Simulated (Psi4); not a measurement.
**C2H4Si (ethynylsilane): HF/3-21G**

What is the vertical singlet–triplet gap of C2H4Si (ethynylsilane) at HF/3-21G? 

The results are computed with Psi4 1.11.

## 1. The system as given

The species is C2H4Si (7 atoms), meant as a singlet with charge 0. SMILES: `C#C[SiH3]`. The coordinates come from a PBE0-D4/def2-TZVP relaxation.

Bond lengths: C1–C2 1.206 Å, C2–Si3 1.823 Å, C1–H4 1.066 Å, Si3–H5 1.483 Å, Si3–H6 1.483 Å, Si3–H7 1.483 Å. Angles: C1–C2–Si3 180.0°, C2–C1–H4 180.0°, C2–Si3–H5 109.3°, C2–Si3–H6 109.3°, C2–Si3–H7 109.3°, H5–Si3–H6 109.6°, H5–Si3–H7 109.6°, H6–Si3–H7 109.6°.

## 2. Energy and forces at HF/3-21G

c2h4si.xyz

```xyz
7
C2H4Si
C     -0.580700    -1.871400     0.172200
C     -0.218500    -0.726500     0.062400
Si     0.329800     1.004300    -0.103800
H     -0.901000    -2.883500     0.269300
H     -0.094500     1.528300    -1.425000
H     -0.281700     1.818100     0.974900
H      1.807900     1.062900     0.004400
```

c2h4si.py

```python
import psi4

psi4.set_memory('1600 MB')
psi4.set_num_threads(1)
psi4.core.set_output_file('output.dat', False)

with open('c2h4si.xyz') as f:
    atoms = ''.join(f.readlines()[2:])
m = psi4.geometry('0 1\n' + atoms + 'symmetry c1\nno_reorient\nno_com')

psi4.set_options({
    'basis': '3-21G',
    'puream': True,
    'e_convergence': 1e-09,
    'd_convergence': 1e-08,
    'scf_type': 'pk',
})

E, wfn = psi4.gradient('hf', molecule=m, return_wfn=True)
psi4.oeprop(wfn, 'MAYER_INDICES', 'QUADRUPOLE', 'LOWDIN_CHARGES')
print('gradient / Eh bohr^-1')
print(E.np.round(6))
print(f'energy = {wfn.energy():.10f} Eh')
```

Started as:

```console
$ python c2h4si.py
```

output.dat:

```text
gradient() will perform analytic gradient computation.

   => Loading Basis Set <=

    Name: 3-21G
    Role: ORBITAL
    Keyword: BASIS

         ---------------------------------------------------------
                                   SCF
                              RHF Reference
                        1 Threads,   1525 MiB Core
         ---------------------------------------------------------

  ==> Geometry <==

    Molecular point group: c1
    Full point group: C1

    Geometry (in Angstrom), charge = 0, multiplicity = 1:

       Center              X                  Y                   Z               Mass
    ------------   -----------------  -----------------  -----------------  -----------------
         C           -0.580700000000    -1.871400000000     0.172200000000    12.000000000000
         C           -0.218500000000    -0.726500000000     0.062400000000    12.000000000000
         SI           0.329800000000     1.004300000000    -0.103800000000    27.976926534650
         H           -0.901000000000    -2.883500000000     0.269300000000     1.007825032230
         H           -0.094500000000     1.528300000000    -1.425000000000     1.007825032230
         H           -0.281700000000     1.818100000000     0.974900000000     1.007825032230
         H            1.807900000000     1.062900000000     0.004400000000     1.007825032230

  Running in c1 symmetry.

  Rotational constants: A =      2.84061  B =      0.16139  C =      0.16137 [cm^-1]
  Rotational constants: A =  85159.28475  B =   4838.29572  C =   4837.84668 [MHz]
  Nuclear repulsion =   83.047890735857266

  Charge       = 0
  Multiplicity = 1
  Electrons    = 30
  Nalpha       = 15
  Nbeta        = 15

  ==> Algorithm <==

  SCF Algorithm Type is PK.
  DIIS enabled.
  MOM disabled.
  Fractional occupation disabled.
  Guess Type is SAD.
  Energy threshold   = 1.00e-09
  Density threshold  = 1.00e-08
  Integral threshold = 1.00e-12

  ==> Primary Basis <==

  Basis Set: 3-21G
    Blend: 3-21G
    Number of shells: 25
    Number of basis functions: 39
    Number of Cartesian functions: 39
    Spherical Harmonics?: true
    Max angular momentum: 1

  ==> Integral Setup <==

  Using in-core PK algorithm.
   Calculation information:
      Number of atoms:                   7
      Number of AO shells:              25
      Number of primitives:             45
      Number of atomic orbitals:        39
      Number of basis functions:        39

      Integral cutoff                 1.00e-12
      Number of threads:                 1

  Performing in-core PK
  Using 609180 doubles for integral storage.
  We computed 47665 shell quartets total.
  Whereas there are 52975 unique shell quartets.

  ==> DiskJK: Disk-Based J/K Matrices <==

    J tasked:                  Yes
    K tasked:                  Yes
    wK tasked:                  No
    Memory [MiB]:             1144
    Schwarz Cutoff:          1E-12

  Minimum eigenvalue in the overlap matrix is 2.3007896166E-03.
  Reciprocal condition number of the overlap matrix is 6.3332406399E-04.
    Using symmetric orthogonalization.

  ==> Pre-Iterations <==

  SCF Guess: Superposition of Atomic Densities via on-the-fly atomic UHF (no occupation information).

   -------------------------
    Irrep   Nso     Nmo
   -------------------------
     A         39      39
   -------------------------
    Total      39      39
   -------------------------

  ==> Iterations <==

                        Total Energy        Delta E     RMS |[F,P]|

   @RHF iter SAD:  -363.95809020229780   -3.63958e+02   0.00000e+00
   @RHF iter   1:  -364.93020709323338   -9.72117e-01   5.31231e-03 DIIS/ADIIS
   @RHF iter   2:  -364.95908880011564   -2.88817e-02   2.19508e-03 DIIS/ADIIS
   @RHF iter   3:  -364.96329755353901   -4.20875e-03   8.50527e-04 DIIS/ADIIS
   @RHF iter   4:  -364.96399971022987   -7.02157e-04   2.50506e-04 DIIS/ADIIS
   @RHF iter   5:  -364.96409029683798   -9.05866e-05   3.49252e-05 DIIS
   @RHF iter   6:  -364.96409275746794   -2.46063e-06   4.96251e-06 DIIS
   @RHF iter   7:  -364.96409280900241   -5.15345e-08   9.70146e-07 DIIS
   @RHF iter   8:  -364.96409281104400   -2.04159e-09   1.14760e-07 DIIS
   @RHF iter   9:  -364.96409281106787   -2.38742e-11   1.63862e-08 DIIS
   @RHF iter  10:  -364.96409281106867   -7.95808e-13   2.20577e-09 DIIS
  Energy and wave function converged.

  ==> Post-Iterations <==

    Orbital Energies [Eh]
    ---------------------

    Doubly Occupied:

       1A    -68.318536     2A    -11.190015     3A    -11.172325
       4A     -6.125899     5A     -4.221902     6A     -4.221901
       7A     -4.221330     8A     -1.031434     9A     -0.786059
      10A     -0.714639    11A     -0.554428    12A     -0.500127
      13A     -0.500106    14A     -0.401988    15A     -0.401985

    Virtual:

      16A      0.156477    17A      0.156485    18A      0.172640
      19A      0.286835    20A      0.286850    21A      0.289683
      22A      0.325846    23A      0.418244    24A      0.480381
      25A      0.480382    26A      0.533292    27A      0.791731
      28A      0.988005    29A      0.988006    30A      1.142078
      31A      1.142087    32A      1.229258    33A      1.283273
      34A      1.352958    35A      1.352979    36A      1.353008
      37A      1.531565    38A      1.665196    39A      2.299076

    Final Occupation by Irrep:
              A
    DOCC [    15 ]
    NA   [    15 ]
    NB   [    15 ]

  @RHF Final Energy:  -364.96409281106867

   => Energetics <=

    Nuclear Repulsion Energy =             83.0478907358572656
    One-Electron Energy =                -667.2986178497818628
    Two-Electron Energy =                 219.2866343028558447
    Total Energy =                       -364.9640928110686673

Computation Completed

Properties will be evaluated at   0.000000,   0.000000,   0.000000 [a0]

Properties computed using the SCF density matrix

 Multipole Moments:

 ------------------------------------------------------------------------------------
     Multipole            Electronic (a.u.)      Nuclear  (a.u.)        Total (a.u.)
 ------------------------------------------------------------------------------------

 L = 1.  Multiply by 2.5417464519 to convert [e a0] to [Debye]
 Dipole X            :         -0.7229231            0.6665064           -0.0564167
 Dipole Y            :         -0.1763621           -0.0026456           -0.1790077
 Dipole Z            :          0.4367633           -0.4195192            0.0172441
 Magnitude           :                                                    0.1884780

 ------------------------------------------------------------------------------------

	total time  =          1 seconds =       0.02 minutes

         ------------------------------------------------------------
                                   SCF GRAD
         ------------------------------------------------------------

  ==> Geometry <==

    Molecular point group: c1
    Full point group: C1

    Geometry (in Angstrom), charge = 0, multiplicity = 1:

       Center              X                  Y                   Z               Mass
    ------------   -----------------  -----------------  -----------------  -----------------
         C           -0.580700000000    -1.871400000000     0.172200000000    12.000000000000
         C           -0.218500000000    -0.726500000000     0.062400000000    12.000000000000
         SI           0.329800000000     1.004300000000    -0.103800000000    27.976926534650
         H           -0.901000000000    -2.883500000000     0.269300000000     1.007825032230
         H           -0.094500000000     1.528300000000    -1.425000000000     1.007825032230
         H           -0.281700000000     1.818100000000     0.974900000000     1.007825032230
         H            1.807900000000     1.062900000000     0.004400000000     1.007825032230

  Nuclear repulsion =   83.047890735857266

  ==> Basis Set <==

  Basis Set: 3-21G
    Blend: 3-21G
    Number of shells: 25
    Number of basis functions: 39
    Number of Cartesian functions: 39
    Spherical Harmonics?: true
    Max angular momentum: 1

  ==> DirectJKGrad: Integral-Direct SCF Gradients <==

    Gradient:                    1
    J tasked:                  Yes
    K tasked:                  Yes
    wK tasked:                  No
    Integrals threads:           1
    Schwarz Cutoff:          1E-12

  -Total Gradient:
     Atom            X                  Y                   Z
    ------   -----------------  -----------------  -----------------
       1       -0.004381794253    -0.013933533485     0.001328612366
       2        0.013479966038     0.042695129436    -0.004089074282
       3       -0.004904367773    -0.015549510439     0.001531567474
       4       -0.003441103083    -0.010860732843     0.001043400753
       5       -0.000270175189    -0.000773099137     0.000024885215
       6       -0.000259637642    -0.000786108704     0.000083781294
       7       -0.000222888096    -0.000792144831     0.000076827180

	total time  =          0 seconds =       0.00 minutes

Properties will be evaluated at   0.000000,   0.000000,   0.000000 [a0]
OEProp: No title given, name of density matrix used for the following properties is 'SCF density'

 Multipole Moments:

 ------------------------------------------------------------------------------------
     Multipole            Electronic (a.u.)      Nuclear  (a.u.)        Total (a.u.)
 ------------------------------------------------------------------------------------

 L = 1.  Multiply by 2.5417464519 to convert [e a0] to [Debye]
 Dipole X            :         -0.7229231            0.6665064           -0.0564167
 Dipole Y            :         -0.1763621           -0.0026456           -0.1790077
 Dipole Z            :          0.4367633           -0.4195192            0.0172441
 Magnitude           :                                                    0.1884780

 L = 2.  Multiply by 1.3450342976 to convert [e a0^2] to [Debye ang]
 Quadrupole XX       :        -49.5969868           28.5723381          -21.0246487
 Quadrupole XY       :        -55.4049422           57.0402422            1.6353000
 Quadrupole XZ       :          5.3280045           -5.4840927           -0.1560882
 Quadrupole YY       :       -207.0064158          190.6442145          -16.3622013
 Quadrupole YZ       :         16.7976902          -17.2917831           -0.4940929
 Quadrupole ZZ       :        -33.6560007           12.1620420          -21.4939587
 Traceless XX        :         47.1561476          -48.5538601           -1.3977125
 Traceless YY        :       -110.2532814          113.5180163            3.2647349
 Traceless ZZ        :         63.0971338          -64.9641562           -1.8670224

 ------------------------------------------------------------------------------------
  Lowdin Charges: (a.u.)
   Center  Symbol    Alpha    Beta     Spin     Total
       1     C     3.06315  3.06315  0.00000 -0.12630
       2     C     3.15697  3.15697  0.00000 -0.31395
       3    SI     6.67974  6.67974  0.00000  0.64051
       4     H     0.42471  0.42471  0.00000  0.15059
       5     H     0.55848  0.55848  0.00000 -0.11695
       6     H     0.55848  0.55848  0.00000 -0.11695
       7     H     0.55847  0.55847  0.00000 -0.11695

  Total alpha = 15.00000, Total beta = 15.00000, Total charge =  0.00000

  Mayer Bond Indices:

  Irrep: 1 Size: 7 x 7

                 1                   2                   3                   4                   5

    1     0.00000000000000     3.23948199658542     0.01604157929860     0.84911834343601     0.01477896966410
    2     3.23948199658542     0.00000000000000     0.58346280011017     0.01883070433328    -0.00431543740585
    3     0.01604157929860     0.58346280011017     0.00000000000000     0.00442399124058     0.91572462402828
    4     0.84911834343601     0.01883070433328     0.00442399124058     0.00000000000000     0.00014765274020
    5     0.01477896966410    -0.00431543740585     0.91572462402828     0.00014765274020     0.00000000000000
    6     0.01477562318991    -0.00431603011199     0.91571533257119     0.00014785408550     0.01017674720460
    7     0.01477905690536    -0.00430924899405     0.91570714507589     0.00014722835311     0.01017942542336

                 6                   7

    1     0.01477562318991     0.01477905690536
    2    -0.00431603011199    -0.00430924899405
    3     0.91571533257119     0.91570714507589
    4     0.00014785408550     0.00014722835311
    5     0.01017674720460     0.01017942542336
    6     0.00000000000000     0.01017830258773
    7     0.01017830258773     0.00000000000000

  Atomic Valences:

 #  #
 Irrep: 1
      1:    4.148975569079410
      2:    3.828834784516980
      3:    3.351075472324705
      4:    0.872815774188680
      5:    0.946691981654701
      6:    0.946677829526938
      7:    0.946681909351402
```

The script printed:

```text
gradient / Eh bohr^-1
[[-4.3820e-03 -1.3934e-02  1.3290e-03]
 [ 1.3480e-02  4.2695e-02 -4.0890e-03]
 [-4.9040e-03 -1.5550e-02  1.5320e-03]
 [-3.4410e-03 -1.0861e-02  1.0430e-03]
 [-2.7000e-04 -7.7300e-04  2.5000e-05]
 [-2.6000e-04 -7.8600e-04  8.4000e-05]
 [-2.2300e-04 -7.9200e-04  7.7000e-05]]
energy = -364.9640928111 Eh
```

It took 2 s on 1 thread of AMD EPYC 7R43 (Zen 3), shared host; peak memory 0.18 GiB.

(Continued in part 2 of 2.)
